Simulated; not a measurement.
C4H11N can be A, `CC(C)CN`, or B, `CCCNC`.

Gas-phase electronic energies from the program, PBE0-D4/def2-TZVP geometries. CBS: MP2 limit from def2 TZ/QZ plus the TZ coupled-cluster correction, frozen cores. Functionals use def2-TZVPP. B3LYP here is the variant with VWN-RPA as its local correlation; programs differ in this. One conformer a species, not always the lowest.

(1) Which isomer does CCSD(T)/CBS put lower? Give the gap. (Best estimate.)

(2) Give E(B) − E(A) in kcal/mol with ωB97M-V, BLYP-D4, B3LYP, PBE0-D4, MP2/def2-TZVPP, r2SCAN-D4, HF/def2-TZVPP. (Best estimate.)

(3) Does the order hold for the free energy at 298.15 K (harmonic terms from PBE0-D4)? (Estimate.)

Largest T1 diagnostic: 0.009.

## Answers

(1) The calculation gave: A, by 8.6 kcal/mol.

(2) The calculation gave: ωB97M-V 8.1, BLYP-D4 6.8, B3LYP 6.8, PBE0-D4 7.7, MP2/def2-TZVPP 8.9, r2SCAN-D4 8.1, HF/def2-TZVPP 6.7. None reverses the order clearly.

(3) The calculation gave: Yes: G(B) − G(A) = +8.4 kcal/mol, for one conformer each.

In def2-TZVPP, CCSD(T) changes the Hartree–Fock value by +1.7 kcal/mol (the triples alone add +0.2 kcal/mol) and MP2 changes it by +2.2 kcal/mol. At CCSD(T), def2-SVP lies −1.8 kcal/mol from the extrapolated value and def2-TZVPP −0.3 kcal/mol.

Wall times of runs on species here (16 atoms): BLYP-D4/def2-TZVPP single point (2 runs), 1.9 to 2.7 s each; CCSD(T)/def2-TZVPP single point (2 runs), 5.9 to 16 min each. They ran on 4 threads of Intel Xeon Platinum 8581C (where recorded). Some hosts were shared with other jobs. The program was a development build.
